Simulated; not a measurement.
# CH5BO: molecular dynamics, part 2 of 2

Aim: follow the molecule's vibrations and see whether its bonds hold. The start is relaxed first. Runs: 250 steps of 0.5 fs at constant energy, with velocities drawn for 300 K; 120 steps of 4 fs at constant energy, with velocities drawn for 200 K. SMILES of the start: CBO.

RKS PBE/def2-SVP. The steps go on from the part before.

### Step 7. Positions and forces

Positions (Å) and forces (eV/Å):

```xyz
8
time_fs=15.5 T=95 dE=0.1610
C    -0.619    0.695   -0.337    0.070   -0.260    0.209
B     0.554   -0.226    0.195   -0.933   -0.737   -0.067
O     0.214   -1.562    0.332   -1.433    1.986   -1.071
H    -1.552    0.081   -0.373    0.157    0.280    0.091
H    -0.506    1.161   -1.345    0.235    0.058    0.352
H    -0.708    1.491    0.446   -0.239    0.071   -0.400
H     1.629    0.164    0.615    0.197    0.048   -0.140
H     0.910   -2.073    0.675    1.946   -1.446    1.026
8
time_fs=31.0 T=150 dE=0.1173
C    -0.610    0.676   -0.303   -0.459    0.825   -0.308
B     0.521   -0.241    0.210    0.362    0.625   -0.036
O     0.225   -1.543    0.313    0.394   -1.780    0.926
H    -1.583    0.170   -0.374   -0.193   -0.293   -0.273
H    -0.312    1.078   -1.293   -0.056   -0.164   -0.313
H    -0.823    1.614    0.238    0.312    0.100    0.471
H     1.653    0.144    0.428    0.195    0.132    0.190
H     0.931   -2.088    0.755   -0.555    0.556   -0.656
8
time_fs=47.0 T=102 dE=0.1552
C    -0.643    0.736   -0.323    0.747   -0.826    0.178
B     0.503   -0.238    0.216   -0.570   -0.345   -0.037
O     0.238   -1.595    0.345    2.210   -0.197   -0.063
H    -1.624    0.223   -0.466    0.185    0.365    0.169
H    -0.230    0.995   -1.329   -0.223    0.213    0.025
H    -0.677    1.673    0.276   -0.252   -0.083   -0.183
H     1.633    0.201    0.457   -0.144   -0.148   -0.058
H     1.127   -2.101    0.466   -1.954    1.021   -0.033
8
time_fs=62.5 T=184 dE=0.0903
C    -0.614    0.740   -0.336   -0.766    0.391   -0.082
B     0.441   -0.263    0.212    1.289    0.298   -0.181
O     0.273   -1.598    0.346   -0.684   -0.409   -0.190
H    -1.663    0.399   -0.402   -0.115   -0.288    0.147
H    -0.400    1.117   -1.367    0.374   -0.154    0.208
H    -0.616    1.653    0.302    0.055   -0.011   -0.045
H     1.576    0.158    0.486   -0.185    0.088   -0.002
H     1.091   -2.063    0.585    0.032    0.084    0.146
8
time_fs=78.0 T=76 dE=0.1759
C    -0.638    0.736   -0.319    0.487   -0.325    0.258
B     0.492   -0.252    0.177   -0.457   -0.008    0.608
O     0.261   -1.607    0.327   -1.734    1.834   -1.282
H    -1.671    0.336   -0.315    0.096   -0.050   -0.315
H    -0.291    1.068   -1.314   -0.318    0.088   -0.453
H    -0.619    1.667    0.282    0.048   -0.011    0.132
H     1.575    0.231    0.539   -0.084   -0.264   -0.140
H     0.926   -1.963    0.870    1.962   -1.265    1.191
8
time_fs=94.0 T=238 dE=0.0481
C    -0.620    0.707   -0.330    0.053   -0.089    0.055
B     0.517   -0.241    0.219    0.134    0.250   -0.566
O     0.230   -1.560    0.331    0.121   -0.763    0.161
H    -1.579    0.143   -0.361   -0.014    0.259    0.113
H    -0.433    1.068   -1.378    0.149   -0.060    0.470
H    -0.688    1.600    0.338   -0.199   -0.090   -0.283
H     1.651    0.129    0.485    0.048    0.156    0.085
H     0.991   -2.116    0.607   -0.293    0.338   -0.034
8
time_fs=109.5 T=101 dE=0.1560
C    -0.610    0.674   -0.303   -0.671    0.459   -0.392
B     0.545   -0.223    0.208   -0.452   -0.533    0.164
O     0.202   -1.546    0.339    2.190   -1.304   -0.054
H    -1.564    0.125   -0.448    0.066   -0.103    0.157
H    -0.342    1.037   -1.316    0.212    0.069   -0.231
H    -0.842    1.605    0.243    0.157    0.132    0.301
H     1.668    0.162    0.455    0.255    0.040   -0.032
H     1.036   -2.140    0.433   -1.757    1.241    0.088
8
time_fs=125.0 T=186 dE=0.0890
C    -0.637    0.708   -0.316    0.773   -0.226    0.487
B     0.523   -0.237    0.199   -0.433   -0.242   -0.192
O     0.232   -1.568    0.329   -0.335    0.253    0.230
H    -1.589    0.149   -0.414    0.017    0.199   -0.299
H    -0.203    1.081   -1.270   -0.513    0.138   -0.210
H    -0.775    1.597    0.343    0.028   -0.094   -0.136
H     1.673    0.137    0.363    0.079    0.139    0.205
H     0.936   -2.080    0.749    0.384   -0.166   -0.084
```

On run 1: The temperature starts at 300 K and averages 148 K in the second half, where it ranges from 69 to 238 K; a mean near half the start is what vibrations about a minimum give, since they share energy equally between motion and strain. The total energy strays from its start by at most 0.30 meV/atom, 2.1 % of the mean kinetic energy, fair for a step of 0.5 fs. The bonds all hold.

### Step 8. Run 2

120 steps of 4 fs at constant energy, with velocities drawn for 200 K, starting from the last frame of an earlier run, with new velocities.

Input file input.yaml:

```yaml
crystal:
  periodic: [false, false, false]
  atoms:
    - { symbol: C, position_ang: [-0.637023, 0.708248, -0.315569] }
    - { symbol: B, position_ang: [0.522664, -0.236587, 0.198544] }
    - { symbol: O, position_ang: [0.232095, -1.567979, 0.328868] }
    - { symbol: H, position_ang: [-1.588514, 0.14941, -0.414162] }
    - { symbol: H, position_ang: [-0.202761, 1.080985, -1.27005] }
    - { symbol: H, position_ang: [-0.775374, 1.596681, 0.34264] }
    - { symbol: H, position_ang: [1.672599, 0.136877, 0.363399] }
    - { symbol: H, position_ang: [0.936446, -2.080352, 0.749097] }
basis:
  gaussian: { orbitals: def2-SVP }
hamiltonian:
  xc: pbe
md:
  timestep: 4.0
  n_steps: 120
  ensemble: nve
  temperature: 200.0
  initial_velocities: maxwell_boltzmann
  seed: 373707
scf:
  lower_state_search: "off"
```

Launch:

```
dft run input.yaml --threads 1 --pin off --max-ram 2048MiB --backend cpu --events-out ev --progress --plain --runs-dir out
```

Output (excerpt; [...] marks lines left out):

```text
Warning: RAYON_NUM_THREADS=1 ignored (pool sized by the plan → 1); use --threads N
[...]
Functional definition: PBE
[...]
745 factors; their error is unknown
[...]
mean field -3835.26378877 eV, -140.9433446023 hartree, gradient 2.5e-6 eV, S^2 0.000000; 0 other end points of the search recorded, 0 dependent functions left out
[...]
reference -3835.26381830 eV, -140.9433456873 hartree; 12, 12 occupied and 55, 55 virtual orbitals, 745 factors
md step     0: t =     0.00 fs  T =   200.0 K  F+E_penalty+E_count = -3835.26378877 eV  E_kin = 0.155112 eV  conserved = -3835.10867678 eV  (15 SCF iters)
[...]
md step    15: t =    60.00 fs  T = 399097.3 K  F+E_penalty+E_count = -3807.43598599 eV  E_kin = 309.523867 eV  conserved = -3497.91211861 eV  (181 SCF iters)
[...]
md step    30: t =   120.00 fs  T = 393722.7 K  F+E_penalty+E_count = -3803.01774373 eV  E_kin = 305.355580 eV  conserved = -3497.66216422 eV  (234 SCF iters)
[...]
md step    45: t =   180.00 fs  T = 427951.2 K  F+E_penalty+E_count = -3797.76912965 eV  E_kin = 331.901793 eV  conserved = -3465.86733701 eV  (243 SCF iters)
[...]
md step    58: t =   232.00 fs  T = 527525.2 K  F+E_penalty+E_count = -3793.77992593 eV  E_kin = 409.127448 eV  conserved = -3384.65247838 eV  (214 SCF iters)
md step    59: t =   236.00 fs  T = 527518.8 K  F+E_penalty+E_count = -3793.77498714 eV  E_kin = 409.122497 eV  conserved = -3384.65248993 eV  (77 SCF iters)
```

### Step 9. The log goes on: dynamics from the last frame of an earlier run

Output, continued (excerpt; [...] marks lines left out):

```text
md step    60: t =   240.00 fs  T = 527513.3 K  F+E_penalty+E_count = -3793.77068147 eV  E_kin = 409.118182 eV  conserved = -3384.65249900 eV  (216 SCF iters)
[...]
md step    75: t =   300.00 fs  T = 527474.1 K  F+E_penalty+E_count = -3793.74030960 eV  E_kin = 409.087773 eV  conserved = -3384.65253674 eV  (148 SCF iters)
[...]
md step    90: t =   360.00 fs  T = 527461.0 K  F+E_penalty+E_count = -3793.73021414 eV  E_kin = 409.077673 eV  conserved = -3384.65254071 eV  (19 SCF iters)
[...]
md step   105: t =   420.00 fs  T = 527454.5 K  F+E_penalty+E_count = -3793.72518091 eV  E_kin = 409.072639 eV  conserved = -3384.65254167 eV  (18 SCF iters)
[...]
md step   119: t =   476.00 fs  T = 527450.9 K  F+E_penalty+E_count = -3793.72233729 eV  E_kin = 409.069795 eV  conserved = -3384.65254200 eV  (14 SCF iters)
[...]
Total energy: -3793.72231916 eV, -139.4167237517 hartree
Atom 0 at    75.213501    51.807334    21.016161 Å, force     0.000009     0.000006    -0.000000 eV/Å
Atom 1 at   -23.433253     1.711255    -6.132648 Å, force    -0.000200    -0.000028    -0.000135 eV/Å
Atom 2 at   -71.736625    -4.021197   -32.158195 Å, force     0.000197     0.000061     0.000085 eV/Å
Atom 3 at   -84.606027   -40.399977   -15.271286 Å, force     0.000005    -0.000027     0.000022 eV/Å
Atom 4 at    13.632355    27.534983   -45.057830 Å, force    -0.000011    -0.000012     0.000028 eV/Å
Atom 5 at  -317.473756   173.570370    49.032982 Å, force     0.000000     0.000000     0.000000 eV/Å
Atom 6 at    47.988335  -298.950141    14.264217 Å, force     0.000000     0.000001     0.000000 eV/Å
Atom 7 at   835.888760  -451.703232   326.153339 Å, force    -0.000000     0.000000    -0.000000 eV/Å
Dipole moment:    -5.302329    25.280019    -5.690288 e Å
Checks for a lower state left out: stability, starts, cluster_reference, orbital_swaps, neighbouring_geometries, increment
```

Run time: 3.6 min. Hardware: 1 thread of Arm Neoverse V1, shared host; peak memory 0.1 GiB.

### Step 10. The trajectory

The trajectory, every 9 steps (energies from step 0):

```
time (fs)   T (K)  potential energy change (meV/atom)  total energy change (meV/atom)
      0.0     200                                 0.0                            0.00
     36.0  394428                              3993.0                        42211.50
     72.0  395513                              3859.6                        42183.20
    108.0  394808                              3928.4                        42183.70
    144.0  398254                              3616.9                        42206.21
    180.0  427951                              4686.8                        46155.17
    216.0  527564                              5181.8                        56307.04
    252.0  527500                              5187.9                        56307.02
    288.0  527478                              5190.0                        56307.02
    324.0  527468                              5191.1                        56307.02
    360.0  527461                              5191.7                        56307.02
    396.0  527457                              5192.1                        56307.02
    432.0  527454                              5192.4                        56307.02
    468.0  527451                              5192.6                        56307.02
    480.0  527451                              5192.7                        56307.02
```

time (fs), T (K) and a bar:
```
      0.0        200 
     20.0     326829 ###################
     40.0     393248 ######################
     64.0     400981 #######################
     84.0     393242 ######################
    104.0     397465 #######################
    124.0     394812 ######################
    148.0     398091 #######################
    168.0     392894 ######################
    188.0     528253 ##############################
    208.0     527603 ##############################
    228.0     527533 ##############################
    252.0     527500 ##############################
    272.0     527486 ##############################
    292.0     527477 ##############################
    312.0     527470 ##############################
    332.0     527466 ##############################
    356.0     527462 ##############################
    376.0     527459 ##############################
    396.0     527457 ##############################
    416.0     527455 ##############################
    440.0     527453 ##############################
    460.0     527452 ##############################
    480.0     527451 ##############################
```

Bonds that form or break, judged by distance (formed within 1.15 times the sum of covalent radii and held on average over 12 fs, broken when stretched by half; pairs already stretched at the start don't count as bonds):

```
time (fs)   bond   event
     12.0  C1–H4  breaks
     12.0  C1–H5  breaks
     12.0  O3–H8  breaks
     28.0  C1–H6  breaks
     32.0  B2–O3  breaks
     36.0  B2–H7  breaks
     56.0  C1–O3   forms
     56.0  C1–B2  breaks
    148.0  B2–O3   forms
    164.0  B2–O3  breaks
    184.0  C1–O3  breaks
```

On run 2: The temperature runs away to 530856 K: the integration has become unstable, and nothing after that is physical.

### Step 11. Summary of results

The summary covers parts 1 to 2.

| quantity | value |
| --- | --- |
| relaxation of the start | 10 moves, 0.965 eV lower |
| run 1: length | 250 steps of 0.5 fs |
| run 1: temperature, first and last step | 300 and 186 K |
| run 1: temperature, second half | mean 148 K, from 69 to 238 K |
| run 1: potential energy, second half | +15 meV/atom from this run's first step |
| run 1: largest change of the total energy | 0.30 meV/atom |
| run 1: bonds formed or broken | 0 |
| run 2: length | 120 steps of 4 fs |
| run 2: temperature, first and last step | 200 and 527451 K |
| run 2: temperature, second half | mean 527467 K, from 527451 to 527513 K |
| run 2: potential energy, second half | +5191 meV/atom from this run's first step |
| run 2: largest change of the total energy | 56411.45 meV/atom |
| run 2: bonds formed or broken | 11 |

Mean temperatures of the second halves: 148 K, none that means anything (unstable run). Bonds changed in run 2 (an artefact of the unstable or too long step). The nuclei move classically, without zero-point motion, which matters most for hydrogen.
